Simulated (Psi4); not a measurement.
# SCAN/aug-cc-pVDZ (sweep point 4) run of SiS (SMILES [Si-]#[S+])

Aim: the vertical ionisation energy of SiS at SCAN/aug-cc-pVDZ (sweep point 4), from 2 runs. 

The results are computed with Psi4 1.11.

## 1. Starting point

The species is SiS (2 atoms), meant as a singlet with charge 0. As SMILES, `[Si-]#[S+]`. The bond length is the measured one.

Bond lengths: Si1–S2 1.929 Å.

## 2. The energy at SCAN/aug-cc-pVDZ (sweep point 4)

Input file calc.dat:

```
memory 1600 mb

molecule system {
  Si     0.000000     0.000000     0.000000
  S      0.000000     0.000000     1.929321
  symmetry c1
}

set globals {
  basis aug-cc-pVDZ
  reference rks
  puream true
  scf_type pk
  dft_radial_points 99
  dft_spherical_points 590
}

energy('scan')
```

The run is started by

```sh
$ psi4 -n 1 calc.dat calc.out
```

calc.out:

```text
[...]
  Running in c1 symmetry.
[...]
  Nuclear repulsion =   61.439073741528752
[...]
  Multiplicity = 1
[...]
  Nalpha       = 15
  Nbeta        = 15
[...]
    Number of basis functions: 54
[...]
   @RKS iter   1:  -687.64284541649113   -2.03409e-01   7.05356e-03 DIIS/ADIIS
[...]
   @RKS iter   8:  -687.74294163103593   -1.24351e-07   4.44306e-07 DIIS
[...]
    Orbital Energies [Eh]
    ---------------------
    Doubly Occupied:
       1A    -88.542981     2A    -65.915281     3A     -7.859360
       4A     -5.801994     5A     -5.801994     6A     -5.801962
       7A     -5.259333     8A     -3.604736     9A     -3.604736
      10A     -3.599050    11A     -0.686616    12A     -0.414129
      13A     -0.276542    14A     -0.276542    15A     -0.267389
[...]
  @RKS Final Energy:  -687.74294163103593
   => Energetics <=
    Nuclear Repulsion Energy =             61.4390737415287518
    One-Electron Energy =               -1073.3982941792771726
    Two-Electron Energy =                 370.8101878887079010
    DFT Exchange-Correlation Energy =     -46.5939090819954416
    Empirical Dispersion Energy =           0.0000000000000000
    VV10 Nonlocal Energy =                  0.0000000000000000
    Total Energy =                       -687.7429416310359329
[...]
 Multipole Moments:
 ------------------------------------------------------------------------------------
     Multipole            Electronic (a.u.)      Nuclear  (a.u.)        Total (a.u.)
 ------------------------------------------------------------------------------------
 L = 1.  Multiply by 2.5417464519 to convert [e a0] to [Debye]
 Dipole X            :          0.0000000            0.0000000            0.0000000
 Dipole Y            :         -0.0000000            0.0000000           -0.0000000
 Dipole Z            :         -0.6340496            0.0013275           -0.6327221
 Magnitude           :                                                    0.6327221
[...]
```

It took 6.6 s on 1 thread of Intel Xeon Platinum 8375C at 2.90GHz (Ice Lake), shared host; peak memory 0.74 GiB.

## 3. The doublet cation

Input file ssi.inp:

```
memory 1600 mb

molecule {
  1 2
  Si     0.000000     0.000000     0.000000
  S      0.000000     0.000000     1.929321
  symmetry c1
}

set {
  basis aug-cc-pVDZ
  reference uks
  puream true
  scf_type pk
  dft_radial_points 99
  dft_spherical_points 590
  maxiter 150
}

result = energy('scan')
```

The run is started by

```sh
$ psi4 -n 1 ssi.inp ssi.out
```

ssi.out:

```text
[...]
  Running in c1 symmetry.
[...]
  Nuclear repulsion =   61.439073741528752
[...]
  Multiplicity = 2
[...]
  Nalpha       = 15
  Nbeta        = 14
[...]
    Number of basis functions: 54
[...]
   @UKS iter   1:  -687.27405594261768    1.65381e-01   6.18470e-03 ADIIS/DIIS
[...]
   @UKS iter   9:  -687.36072298811746   -8.10963e-07   6.30917e-07 DIIS
[...]
   @S^2 Observed:                7.621021259E-01
[...]
    Orbital Energies [Eh]
    ---------------------
    Alpha Occupied:
       1A    -88.842027     2A    -66.242122     3A     -8.153107
       4A     -6.104009     5A     -6.093409     6A     -6.093409
       7A     -5.579745     8A     -3.925319     9A     -3.924126
      10A     -3.924126    11A     -0.969442    12A     -0.702860
      13A     -0.571059    14A     -0.533136    15A     -0.533136
    Alpha Virtual:
      16A     -0.375132    17A     -0.375132    18A     -0.213429
      19A     -0.138740    20A     -0.098323    21A     -0.098306
      22A     -0.092193    23A     -0.092193    24A     -0.078835
      25A     -0.070091    26A     -0.058184    27A     -0.058184
[...]
  @UKS Final Energy:  -687.36072298811746
   => Energetics <=
    Nuclear Repulsion Energy =             61.4390737415287518
    One-Electron Energy =               -1064.5399020084751101
    Two-Electron Energy =                 362.0442950530222674
    DFT Exchange-Correlation Energy =     -46.3041897741934818
    Empirical Dispersion Energy =           0.0000000000000000
    VV10 Nonlocal Energy =                  0.0000000000000000
    Total Energy =                       -687.3607229881174590
[...]
 Multipole Moments:
 ------------------------------------------------------------------------------------
     Multipole            Electronic (a.u.)      Nuclear  (a.u.)        Total (a.u.)
 ------------------------------------------------------------------------------------
 L = 1.  Multiply by 2.5417464519 to convert [e a0] to [Debye]
 Dipole X            :          0.0000000            0.0000000            0.0000000
 Dipole Y            :          0.0000000            0.0000000            0.0000000
 Dipole Z            :         -1.4143867            0.0013275           -1.4130592
 Magnitude           :                                                    1.4130592
[...]
```

Wall time 9 s (1 thread of Intel Xeon Platinum 8375C at 2.90GHz (Ice Lake), shared host); peak memory 0.74 GiB.

## 4. Outcome

Level: SCAN/aug-cc-pVDZ (sweep point 4).

| quantity | value |
| --- | --- |
| singlet SiS: total energy | -687.74294 Eh |
| singlet SiS: dipole moment | 1.61 D |
| singlet SiS: HOMO energy | -7.28 eV |
| singlet SiS: LUMO energy | -3.07 eV |
| singlet SiS: HOMO–LUMO gap | 4.21 eV |
| doublet cation: total energy | -687.36072 Eh |
| doublet cation: HOMO energy (highest over α and β) | -14.39 eV |
| doublet cation: LUMO energy (lowest over α and β) | -13.39 eV |
| doublet cation: ⟨S²⟩ | 0.762 |
| vertical ionisation energy (to the doublet cation) | 10.401 eV |

**Reading.** Removing an electron at fixed nuclei costs 10.40 eV (1004 kJ/mol). The negative HOMO energy of the first species, 7.28 eV, lies 3.12 eV below that difference.
